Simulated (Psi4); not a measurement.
**SiN2H6 (SMILES NN[SiH3]), step by step**

Aim: a structure relaxation (singlet SiN2H6, CAM-B3LYP/def2-SVPD), then the energy (doublet [SiN2H6]+, UCAM-B3LYP/def2-SVPD), then a geometry optimisation (doublet [SiN2H6]+, UCAM-B3LYP/def2-SVPD), then the energy (doublet [SiN2H6]−, UCAM-B3LYP/def2-SVPD), then a geometry optimisation (doublet [SiN2H6]−, UCAM-B3LYP/def2-SVPD) of H6N2Si. 

Program for the calculation: Psi4 1.11.

**1. Starting point**

SiN2H6: 9 atoms, total charge 0, spin state singlet. SMILES: `NN[SiH3]`. The coordinates come from a PBE0-D4/def2-TZVP relaxation. This is one conformer, not always the lowest. The run starts from this shape.

Bond lengths: N1–N2 1.407 Å, N2–Si3 1.714 Å, N1–H4 1.014 Å, N1–H5 1.013 Å, N2–H6 1.005 Å, Si3–H7 1.494 Å, Si3–H8 1.491 Å, Si3–H9 1.486 Å. Some angles: N1–N2–Si3 123.5°, N1–N2–H6 112.1°, Si3–N2–H6 123.5°, N2–N1–H4 110.8°, N2–N1–H5 110.1°, N2–Si3–H7 112.3°, N2–Si3–H8 110.9°, N2–Si3–H9 107.1°, H4–N1–H5 108.5°, H7–Si3–H8 106.4°.

**2. A geometry optimisation at CAM-B3LYP/def2-SVPD (density fitting) (run 1)**

Contents of job.py:

```python
import psi4

psi4.set_memory('1600 MB')
psi4.set_num_threads(1)
psi4.set_output_file('output.dat', False)

geom = psi4.geometry("""
0 1
N
N 1 1.406741
Si 2 1.714166 1 123.50717
H 1 1.014287 2 110.8454 3 -53.35348
H 1 1.013248 4 108.4832 2 -120.99728
H 2 1.004881 1 112.0758 5 -124.21868
H 3 1.493594 2 112.34133 6 -110.33939
H 3 1.490591 7 106.3585 2 121.46281
H 3 1.485966 8 110.4053 7 -119.09354
symmetry c1
""")

psi4.set_options({
    'basis': 'def2-SVPD',
})

result, w = psi4.optimize("cam-b3lyp", return_wfn=True)
print(f'cam-b3lyp energy: {result:.10f} Eh')
geom.save_xyz_file('final.xyz', False)
for k, v in sorted(psi4.core.scalar_variables().items()):
    print(f'{k:45s} {v:18.10f}')
```

Started as:

```
$ python job.py
```

output.dat:

```text
Psi4 1.11 release

gradient() will perform analytic gradient computation.

   => Loading Basis Set <=

    Name: DEF2-SVPD
    Role: ORBITAL
    Keyword: BASIS

         ---------------------------------------------------------
                                   SCF
                              RKS Reference
                        1 Threads,   1525 MiB Core
         ---------------------------------------------------------

  ==> Geometry <==

    Molecular point group: c1
    Full point group: C1

    Geometry (in Angstrom), charge = 0, multiplicity = 1:

       Center              X                  Y                   Z               Mass
    ------------   -----------------  -----------------  -----------------  -----------------
         N           -0.000835553047     0.735480280427    -1.524898216030    14.003074004430
         N           -0.000835553047     0.735480280427    -0.118157216030    14.003074004430
         SI          -0.000835553047    -0.693820035942     0.828133268539    27.976926534650
[... 5 lines of this table left out ...]
         H            0.044123713018    -0.274101608201     2.252882389951     1.007825032230

  Running in c1 symmetry.

  Rotational constants: A =      1.03548  B =      0.18037  C =      0.16652 [cm^-1]
  Rotational constants: A =  31042.90636  B =   5407.44897  C =   4992.13244 [MHz]
  Nuclear repulsion =  117.177648395575829

  Charge       = 0
  Multiplicity = 1
  Electrons    = 34
  Nalpha       = 17
  Nbeta        = 17

  ==> Algorithm <==

  SCF Algorithm Type is DF.
  DIIS enabled.
  MOM disabled.
  Fractional occupation disabled.
  Guess Type is SAD.
  Energy threshold   = 1.00e-08
  Density threshold  = 1.00e-08
  Integral threshold = 1.00e-12

  ==> Primary Basis <==

  Basis Set: DEF2-SVPD
    Blend: DEF2-SVPD
    Number of shells: 50
    Number of basis functions: 112
    Number of Cartesian functions: 118
    Spherical Harmonics?: true
    Max angular momentum: 2

  ==> DFT Potential <==

   => LibXC <=

    Version 7.1.2

   => Composite Functional: CAM-B3LYP <=

    CAM-B3LYP Hyb-GGA Exchange-Correlation Functional

    Deriv               =              1
    GGA                 =           TRUE
    Meta                =          FALSE

    Exchange Hybrid     =           TRUE
    MP2 Hybrid          =          FALSE

   => Exchange Functionals <=

    0.3500         Becke 88 [omega = 0.3300]
    0.4600   Short-range recipe for B88 functional - erf [omega = 0.3300]

   => Exact (HF) Exchange <=

    0.4600            HF,LR [omega = 0.3300]
    0.1900               HF

   => Correlation Functionals <=

    0.1900   Vosko, Wilk & Nusair (VWN5)
    0.8100   Lee, Yang & Parr

   => LibXC Density Thresholds  <==

    XC_HYB_GGA_XC_CAM_B3LYP:  1.00E-14

   => Molecular Quadrature <=

    Radial Scheme          =       TREUTLER
    Pruning Scheme         =           NONE
    Nuclear Scheme         =       TREUTLER

    Blocking Scheme        =         OCTREE
    BS radius alpha        =              1
    Pruning alpha          =              1
    Radial Points          =             75
    Spherical Points       =            302
    Total Points           =         195530
    Total Blocks           =           1527
    Max Points             =            256
    Max Functions          =            111
    Weights Tolerance      =       1.00E-15

   => Loading Basis Set <=

    Name: (DEF2-SVPD AUX)
    Role: JKFIT
    Keyword: DF_BASIS_SCF

  ==> Integral Setup <==

  DFHelper Memory: AOs need 0.113 GiB; user supplied 0.551 GiB.
  SCF_SUBTYPE=INCORE selected. In-core MEM_DF algorithm will be used.
  Using in-core AOs.

  ==> MemDFJK: Density-Fitted J/K Matrices <==

    J tasked:                   Yes
    K tasked:                   Yes
    wK tasked:                  Yes
    Omega:                3.300E-01
    Memory [MiB]:               563
    Algorithm:                 Core
    Schwarz Cutoff:           1E-12
    Mask sparsity (%):       0.1435
    Fitting Condition:        1E-10

   => Auxiliary Basis Set <=

  Basis Set: (DEF2-SVPD AUX)
    Blend: DEF2-UNIVERSAL-JKFIT
    Number of shells: 124
    Number of basis functions: 390
    Number of Cartesian functions: 461
    Spherical Harmonics?: true
    Max angular momentum: 4

  Cached 100.0% of DFT collocation blocks in 0.567 [GiB].

  Minimum eigenvalue in the overlap matrix is 2.7738260094E-04.
  Reciprocal condition number of the overlap matrix is 3.1534884417E-05.
    Using symmetric orthogonalization.

  ==> Pre-Iterations <==

  SCF Guess: Superposition of Atomic Densities via on-the-fly atomic UHF (no occupation information).

   -------------------------
    Irrep   Nso     Nmo
   -------------------------
     A        112     112
   -------------------------
    Total     112     112
   -------------------------

  ==> Iterations <==

                           Total Energy        Delta E     RMS |[F,P]|

[... 2 lines left out ...]
   @DF-RKS iter   2:  -402.14129771104774    5.11312e-02   6.29261e-03 DIIS/ADIIS
[... 6 lines left out ...]
   @DF-RKS iter   9:  -402.36573820756945   -1.93944e-09   7.94804e-08 DIIS
[... 40 lines left out ...]
    One-Electron Energy =                -785.8739230986401481
[... 20 lines left out ...]
 Dipole Y            :          0.9715705           -1.1235511           -0.1519806
[... 217 lines left out ...]
    Weights Tolerance      =       1.00E-15
[... 58 lines left out ...]
   @DF-RKS iter   5:  -402.36610873588256   -1.65641e-07   2.27046e-06 DIIS
[... 17 lines left out ...]
  @DF-RKS Final Energy:  -402.36610876884754
[... 9 lines left out ...]
    Total Energy =                       -402.3661087688475391
[... 114 lines left out ...]
	   Step    Total Energy     Delta E     Max Force     RMS Force      Max Disp      RMS Disp
[... 100 lines left out ...]
   @DF-RKS iter   3:  -402.36614616838068   -1.79249e-06   6.06358e-06 DIIS
[... 12 lines left out ...]
    Final Occupation by Irrep:
[... 14 lines left out ...]
    VV10 Nonlocal Energy =                  0.0000000000000000
[... 110 lines left out ...]
	Measures of convergence in internal coordinates in au.
[... 110 lines left out ...]
   @DF-RKS iter   2:  -402.36615242383311   -1.30148e-06   7.07399e-06 DIIS
[... 6 lines left out ...]
  Energy and wave function converged.
[... 20 lines left out ...]
    Empirical Dispersion Energy =           0.0000000000000000
[... 109 lines left out ...]
	                                 ==> Convergence Check <==
[... 105 lines left out ...]
   @DF-RKS iter   1:  -402.36615265428520    1.23327e-04   1.85497e-05 DIIS
[... 6 lines left out ...]
   @DF-RKS iter   8:  -402.36615584501197   -9.03810e-12   3.07062e-09 DIIS
[... 20 lines left out ...]
    DFT Exchange-Correlation Energy =     -27.4508329472279407
[... 62 lines left out ...]
    Weights Tolerance      =       1.00E-15
[... 152 lines left out ...]
   @DF-RKS iter   0:  -402.36562047786970   -4.02366e+02   1.33256e-04
[... 6 lines left out ...]
   @DF-RKS iter   7:  -402.36615976902033   -1.95257e-10   3.91266e-08 DIIS
[... 20 lines left out ...]
    Two-Electron Energy =                 293.1201709888229630
[... 20 lines left out ...]
 Dipole Z            :          0.0864918           -0.1551807           -0.0686888
[... 205 lines left out ...]
                           Total Energy        Delta E     RMS |[F,P]|
[... 7 lines left out ...]
   @DF-RKS iter   6:  -402.36616503257244   -3.68618e-09   2.84518e-07 DIIS
[... 20 lines left out ...]
    One-Electron Energy =                -784.4876028924097682
[... 20 lines left out ...]
 Dipole Y            :          0.8979898           -1.0446013           -0.1466114
[... 174 lines left out ...]
    Weights Tolerance      =       1.00E-15
[... 26 lines left out ...]
   @DF-RKS iter   5:  -402.36616866603816   -6.48130e-08   4.12698e-07 DIIS
[... 20 lines left out ...]
    Nuclear Repulsion Energy =            116.4480320263054978
[... 20 lines left out ...]
 Dipole X            :         -0.0037774            0.0125730            0.0087957
[... 101 lines left out ...]
	  Convergence Criteria     1.00e-06 *    3.00e-04 *             o    1.20e-03 *             o
[... 99 lines left out ...]
   @DF-RKS iter   4:  -402.36617107382170   -2.14223e-07   2.00936e-06 DIIS
[... 20 lines left out ...]
    Nuclear Repulsion Energy =            116.4405816478847413
[... 20 lines left out ...]
 Dipole X            :         -0.0013083            0.0065471            0.0052388
[... 101 lines left out ...]
	  Convergence Criteria     1.00e-06 *    3.00e-04 *             o    1.20e-03 *             o
[... 99 lines left out ...]
   @DF-RKS iter   4:  -402.36617283261160   -5.31743e-08   1.47567e-06 DIIS
[... 17 lines left out ...]
  @DF-RKS Final Energy:  -402.36617284907601
[... 9 lines left out ...]
    Total Energy =                       -402.3661728490760083
[... 114 lines left out ...]
	   Step    Total Energy     Delta E     Max Force     RMS Force      Max Disp      RMS Disp
[... 100 lines left out ...]
   @DF-RKS iter   3:  -402.36617388323276   -1.94471e-07   2.90200e-06 DIIS
[... 12 lines left out ...]
    Final Occupation by Irrep:
[... 14 lines left out ...]
    VV10 Nonlocal Energy =                  0.0000000000000000
[... 110 lines left out ...]
	Measures of convergence in internal coordinates in au.
[... 104 lines left out ...]
   @DF-RKS iter   2:  -402.36617425080681   -6.05257e-07   3.08838e-06 DIIS
[... 6 lines left out ...]
  Energy and wave function converged.
[... 20 lines left out ...]
      18A      0.038329    19A      0.059858    20A      0.079421
      21A      0.093997    22A      0.096493    23A      0.115977
      24A      0.124400    25A      0.146359    26A      0.170556
[... 28 lines of this table left out ...]
     111A      3.566351   112A      3.605569

    Final Occupation by Irrep:
              A
    DOCC [    17 ]
    NA   [    17 ]
    NB   [    17 ]

  @DF-RKS Final Energy:  -402.36617435225861

   => Energetics <=

    Nuclear Repulsion Energy =            116.4595619222261575
    One-Electron Energy =                -784.4804904139061819
    Two-Electron Energy =                 293.1055437350427724
    DFT Exchange-Correlation Energy =     -27.4507895956213375
    Empirical Dispersion Energy =           0.0000000000000000
    VV10 Nonlocal Energy =                  0.0000000000000000
    Total Energy =                       -402.3661743522586107

Computation Completed

Properties will be evaluated at   0.000000,   0.000000,   0.000000 [a0]

Properties computed using the SCF density matrix

 Multipole Moments:

 ------------------------------------------------------------------------------------
     Multipole            Electronic (a.u.)      Nuclear  (a.u.)        Total (a.u.)
 ------------------------------------------------------------------------------------

 L = 1.  Multiply by 2.5417464519 to convert [e a0] to [Debye]
 Dipole X            :          0.0004872           -0.0004301            0.0000570
 Dipole Y            :          0.8993009           -1.0463427           -0.1470418
 Dipole Z            :          0.0845484           -0.1516786           -0.0671302
 Magnitude           :                                                    0.1616408

 ------------------------------------------------------------------------------------

	total time  =          8 seconds =       0.13 minutes

         ------------------------------------------------------------
                                   SCF GRAD
         ------------------------------------------------------------

  ==> Geometry <==

    Molecular point group: c1
    Full point group: C1

    Geometry (in Angstrom), charge = 0, multiplicity = 1:

       Center              X                  Y                   Z               Mass
    ------------   -----------------  -----------------  -----------------  -----------------
         N            0.000008262083     0.738374281159    -1.533833459197    14.003074004430
         N            0.000008262083     0.738374281159    -0.129642101707    14.003074004430
         SI           0.000008262083    -0.699689455143     0.839323753290    27.976926534650
[... 5 lines of this table left out ...]
         H           -0.005797839144    -0.262675416383     2.259578064414     1.007825032230

  Nuclear repulsion =  116.459561922226158

   => Molecular Quadrature <=

    Radial Scheme          =       TREUTLER
    Pruning Scheme         =           NONE
    Nuclear Scheme         =       TREUTLER

    Blocking Scheme        =         OCTREE
    BS radius alpha        =              1
    Pruning alpha          =              1
    Radial Points          =             75
    Spherical Points       =            302
    Total Points           =         195571
    Total Blocks           =           1538
    Max Points             =            256
    Max Functions          =            111
    Weights Tolerance      =       1.00E-15

  -Total Gradient:
     Atom            X                  Y                   Z
    ------   -----------------  -----------------  -----------------
       1       -0.000016645911    -0.000030589826     0.000018300088
       2        0.000016330193     0.000042083755     0.000043548922
       3       -0.000002240268    -0.000020801125    -0.000007741917
[... 5 lines of this table left out ...]
       9       -0.000002593087    -0.000011901540     0.000006863247

	total time  =          3 seconds =       0.05 minutes

    			-----------------------------------------

    			 OPTKING 3.0: for geometry optimizations

    			        with contributions from

    			-----------------------------------------

	                            ===> Fragment 1 <==

	 Z (Atomic Numbers)          Masses                          Geom
	       7.000000            14.003074          0.00001561  1.39532517 -2.89852516
	       7.000000            14.003074          0.00001561  1.39532517 -0.24498807
	      14.000000            27.976927          0.00001561 -1.32222144  1.58609202
[... 5 lines of this table left out ...]
	       1.000000             1.007825         -0.01095633 -0.49638460  4.26998370

	 - Coordinate -           - BOHR/RAD -       - ANG/DEG -
	 R(1,2)           =         2.653537           1.404191
	 R(1,4)           =         1.920500           1.016285
	 R(1,5)           =         1.920512           1.016291
[... 26 lines of this table left out ...]
	 D(6,2,3,9)       =         0.003041           0.174262

	        --- Internal Coordinate Step in ANG or DEG, aJ/ANG or AJ/DEG ---
	-------------------------------------------------------------------------------
	           Coordinate      Previous         Force          Change          New
	           ----------      --------        ------          ------        ------
	               R(1,2)       1.40419       -0.00004       -0.00002       1.40417
	               R(1,4)       1.01628       -0.00003       -0.00001       1.01628
	               R(1,5)       1.01629       -0.00005       -0.00001       1.01628
[... 26 lines of this table left out ...]
	           D(6,2,3,9)       0.17426       -0.00000       -0.10582       0.06844
	-------------------------------------------------------------------------------

	                                 ==> Convergence Check <==

	Measures of convergence in internal coordinates in au.

	Criteria marked as inactive (o), active & met (*), and active & unmet ( ).

	----------------------------------------------------------------------------------------------
	   Step    Total Energy     Delta E     Max Force     RMS Force      Max Disp      RMS Disp
	----------------------------------------------------------------------------------------------
	  Convergence Criteria     1.00e-06 *    3.00e-04 *             o    1.20e-03 *             o
	----------------------------------------------------------------------------------------------
	    12    -402.36617435   -4.04e-07 *    6.38e-05 *    1.70e-05 o    2.50e-03      1.00e-03 o  ~
	----------------------------------------------------------------------------------------------

Next Geometry in Ang
	Fragment 1 (Ang)

	    N   0.0005510852   0.7384559470  -1.5339016828
	    N  -0.0007568995   0.7382544203  -0.1297331090
	   Si  -0.0002683320  -0.6997246687   0.8393202676
[... 5 lines of this table left out ...]
	    H  -0.0043112701  -0.2625270735   2.2595287090

    Final optimized geometry and variables:
    Molecular point group: c1
    Full point group: C1

    Geometry (in Angstrom), charge = 0, multiplicity = 1:

    N
    N             1    1.404191
    SI            2    1.734048      1  123.972049
    H             1    1.016285      2  111.928398      3  -61.977271
    H             1    1.016291      4  109.853433      2 -124.980213
    H             2    1.010229      1  112.811891      5 -118.097015
    H             3    1.492324      2  111.457837      6 -120.317427
    H             3    1.492302      7  106.674505      2  121.785857
    H             3    1.485980      8  110.264494      7 -119.692997

[set-up sections that repeat, and orbital energies of the middle runs, are left out above]
```

On the terminal:

```text
Optimizer: Optimization complete!
cam-b3lyp energy: -402.3661743523 Eh
CURRENT ENERGY                                   -402.3661743523
CURRENT REFERENCE ENERGY                         -402.3661743523
DD SOLVATION ENERGY                                 0.0000000000
DFT FUNCTIONAL TOTAL ENERGY                      -402.3661743523
DFT TOTAL ENERGY                                 -402.3661743523
DFT VV10 ENERGY                                     0.0000000000
DFT XC ENERGY                                     -27.4507895956
GRID ELECTRONS ALPHA                               16.9999944567
GRID ELECTRONS BETA                                16.9999944567
GRID ELECTRONS TOTAL                               33.9999889134
NUCLEAR REPULSION ENERGY                          116.4595619222
ONE-ELECTRON ENERGY                              -784.4804904139
OPTIMIZATION ITERATIONS                            12.0000000000
PCM POLARIZATION ENERGY                             0.0000000000
PE ENERGY                                           0.0000000000
SCF ITERATION ENERGY                             -402.3661743523
SCF ITERATIONS                                      8.0000000000
SCF TOTAL ENERGY                                 -402.3661743523
TWO-ELECTRON ENERGY                               293.1055437350
XC GRID RADIAL POINTS                              75.0000000000
XC GRID SPHERICAL POINTS                          302.0000000000
XC GRID TOTAL POINTS                           195571.0000000000
```

Wall time 2.6 min (1 thread of AMD EPYC 7R43 (Zen 3), shared host); peak memory 0.96 GiB.

The path in brief:

| step | energy from the first frame kept (eV) | largest force (eV/Å) |
| --- | --- | --- |
| 0 | 0.0000 | 0.5706 |
| 1 | -0.0101 | 0.2717 |
| 2 | -0.0111 | 0.0484 |
| 3 | -0.0113 | 0.0214 |
| 4 | -0.0114 | 0.0223 |
| 5 | -0.0115 | 0.0218 |
| 6 | -0.0116 | 0.0214 |
| 7 | -0.0117 | 0.0169 |
| 8 | -0.0118 | 0.0079 |
| 9 | -0.0118 | 0.0084 |
| 10 | -0.0119 | 0.0054 |
| 11 | -0.0119 | 0.0032 |

After the run. Bond lengths: N1–N2 1.404 Å, N2–Si3 1.734 Å, N1–H4 1.016 Å, N1–H5 1.016 Å, N2–H6 1.010 Å, Si3–H7 1.492 Å, Si3–H8 1.492 Å, Si3–H9 1.486 Å. Some angles: N1–N2–Si3 124.0°, N1–N2–H6 112.8°, Si3–N2–H6 123.2°, N2–N1–H4 111.9°, N2–N1–H5 111.9°, N2–Si3–H7 111.5°, N2–Si3–H8 111.4°, N2–Si3–H9 106.9°, H4–N1–H5 109.9°, H7–Si3–H8 106.7°.

**3. The doublet cation: the energy at UCAM-B3LYP/def2-SVPD (density fitting) (run 2)**

Contents of calc.dat:

```
memory 1.6 GB

molecule molecule1 {
  1 2
  N     -1.05975463     1.75618674    -2.28889864
  N     -0.54422790     1.34723678     0.28175250
  Si     0.78128837    -1.40469390     1.46826051
  H      0.53661797     1.71576739    -3.35580211
  H     -2.33445616     0.49375709    -2.97429853
  H     -1.02992530     2.83178672     1.37934322
  H      3.32071556    -1.89470744     0.34395094
  H     -0.81385213    -3.65330169     0.87503012
  H      0.99797948    -1.07204730     4.24815157
  units au
  symmetry c1
}

set {
  basis def2-SVPD
  reference uks
}

energy('cam-b3lyp')
```

Started as:

```
$ psi4 -i calc.dat -o calc.out -n 1
```

calc.out, cut to the lines that bear on the results:

```text
[...]
  Running in c1 symmetry.
[...]
  Nuclear repulsion =  116.459559514390719
[...]
  Multiplicity = 2
[...]
  Nalpha       = 17
  Nbeta        = 16
[...]
    Number of basis functions: 112
[...]
   @DF-UKS iter   1:  -401.93689871349397   -1.11905e-01   3.69152e-03 DIIS/ADIIS
[...]
   @DF-UKS iter  10:  -402.02200732957317   -4.62913e-08   2.36401e-07 DIIS
[...]
   @S^2 Observed:                7.571172079E-01
[...]
  @DF-UKS Final Energy:  -402.02200732957317
   => Energetics <=
    Nuclear Repulsion Energy =            116.4595595143907190
    One-Electron Energy =                -775.7633279920062250
    Two-Electron Energy =                 284.5404057544178613
    DFT Exchange-Correlation Energy =     -27.2586446063756043
    Empirical Dispersion Energy =           0.0000000000000000
    VV10 Nonlocal Energy =                  0.0000000000000000
    Total Energy =                       -402.0220073295731709
[...]
```

Run time: 19 s. Hardware: 1 thread of AMD EPYC 7R43 (Zen 3), shared host; peak memory 0.9 GiB.

(Part 1 of 3 ends here.)
